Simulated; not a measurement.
in.yaml

```yaml
crystal:
  periodic: [false, false, false]
  atoms:
    - {symbol: B, position_ang: [0.050000, 0.050000, -0.133267]}
    - {symbol: N, position_ang: [0.000000, 0.000000, -0.133267]}
    - {symbol: Si, position_ang: [0.000000, 0.000000, 1.541033]}
basis:
  gaussian: {orbitals: cc-pVDZ}
total_charge: 1
magnetization: {spin_polarized: true, initial_magnetization: 1}
hamiltonian: {pseudopotentials: {relativity: scalar}}
correlation: {method: bccd_t, electrons: outside_noble_gas}
```

```sh
$ dft run in.yaml --threads 1 --pin off --events-out ev --progress --plain --max-ram 2393MiB
```

(1) What does the program do with this input?

Answers

(1) Converged. The input was made wrong on purpose (atoms on top of each other), so the run isn't a sound calculation of what was asked.
```
453 factors; integrals over basis functions are off by at most 1.1e-3 eV
mean field evaluation 1: about -5010.3216 eV, gradient 6.9e1 eV
mean field evaluation 2: about -5012.6657 eV, gradient 6.8e1 eV
mean field evaluation 4: about -5026.9111 eV, gradient 2.5e0 eV
mean field evaluation 8: about -5027.2103 eV, gradient 8.7e-2 eV
mean field evaluation 16: about -5027.4123 eV, gradient 8.9e-1 eV
mean field evaluation 32: about -5026.2994 eV, gradient 1.1e-1 eV
mean field evaluation 64: about -5027.2106 eV, gradient 7.7e-5 eV
mean field evaluation 96: about -5027.3460 eV, gradient 2.5e-6 eV
mean field evaluation 128: about -5027.3057 eV, gradient 9.7e-1 eV
mean field evaluation 160: about -5027.3123 eV, gradient 1.2e0 eV
...
a density is far from that of the atoms, so the factors are made again for it
519 factors; integrals over basis functions are off by at most 9.3e-5 eV
...
mean field -5027.46787569 eV, -184.7560366914 hartree, gradient 4.0e-6 eV, S^2 1.399894; 30 other end points of the search recorded, 0 dependent functions left out
determinant -5027.46787569 eV, -184.7560366914 hartree, with singles and doubles -5030.96296097 eV, -184.8844787066 hartree
determinant -5027.34683605 eV, -184.7515885667 hartree, with singles and doubles -5030.93057234 eV, -184.8832884464 hartree
determinant -5026.87807949 eV, -184.7343620811 hartree, with singles and doubles -5030.26490762 eV, -184.8588257191 hartree
determinant -5026.84163846 eV, -184.7330228976 hartree, with singles and doubles -5030.28850843 eV, -184.8596930329 hartree
determinant -5026.79122719 eV, -184.7311703177 hartree, with singles and doubles -5030.12335282 eV, -184.8536236761 hartree
determinant -5026.69836636 eV, -184.7277577451 hartree, with singles and doubles -5030.10296219 eV, -184.8528743341 hartree
determinant -5026.56768642 eV, -184.7229553461 hartree, with singles and doubles -5030.07784116 eV, -184.8519511533 hartree
determinant -5026.33587540 eV, -184.7144364483 hartree, with singles and doubles -5030.04077506 eV, -184.8505889993 hartree
determinant -5026.29968347 eV, -184.7131064193 hartree, with singles and doubles -5030.15493115 eV, -184.8547841584 hartree
determinant -5024.46929334 eV, -184.6458408227 hartree, with singles and doubles -5027.70243157 eV, -184.7646564612 hartree
determinant -5024.37513730 eV, -184.6423806520 hartree, with singles and doubles -5028.01397770 eV, -184.7761055700 hartree
determinant -5024.36124476 eV, -184.6418701106 hartree, with singles and doubles -5028.27240556 eV, -184.7856026188 hartree
determinant -5024.33598659 eV, -184.6409418900 hartree, with singles and doubles -5028.34678843 eV, -184.7883361391 hartree
determinant -5027.46787569 eV, -184.7560366914 hartree, with singles and doubles -5030.98831575 eV, -184.8854104774 hartree
determinant -5027.34683605 eV, -184.7515885667 hartree, with singles and doubles -5030.94979838 eV, -184.8839949903 hartree
7 core orbitals not correlated: weight in the atoms' cores, before any rotation towards them, 0.730 or more for the frozen orbitals, at most 0.027 for the correlated occupied ones
reference -5027.46787569 eV, -184.7560366914 hartree; 6, 5 occupied and 33, 34 virtual orbitals, 519 factors
second order -2.75060858 eV of doubles, -0.00000000 eV of singles
...
cycle   5  -3.51784972 eV  change   -7.4e-4 eV  update   2.0e-3
cycle   6  -3.51825215 eV  change   -4.0e-4 eV  update   1.5e-3
cycle   7  -3.51869190 eV  change   -4.4e-4 eV  update   1.2e-3
cycle   8  -3.51897633 eV  change   -2.8e-4 eV  update   8.0e-4
cycle   9  -3.51880327 eV  change    1.7e-4 eV  update   4.5e-4
cycle  10  -3.51873136 eV  change    7.2e-5 eV  update   2.6e-4
cycle  11  -3.51875235 eV  change   -2.1e-5 eV  update   1.3e-4
cycle  12  -3.51875853 eV  change   -6.2e-6 eV  update   5.8e-5
cycle  13  -3.51874444 eV  change    1.4e-5 eV  update   2.4e-5
cycle  14  -3.51873967 eV  change    4.8e-6 eV  update   1.1e-5
perturbative correction -0.09318004 eV, -0.0034243034 hartree
Total energy: -5031.07979540 eV, -184.8887722926 hartree
Relativity: scalar
```

Cost: the BCCD(T)/cc-pVDZ run behind this (3 atoms in its input) needed 46 s of wall time on one thread of Intel Xeon Platinum 8259CL. The host was shared, so the time is rough. The program was a development build.
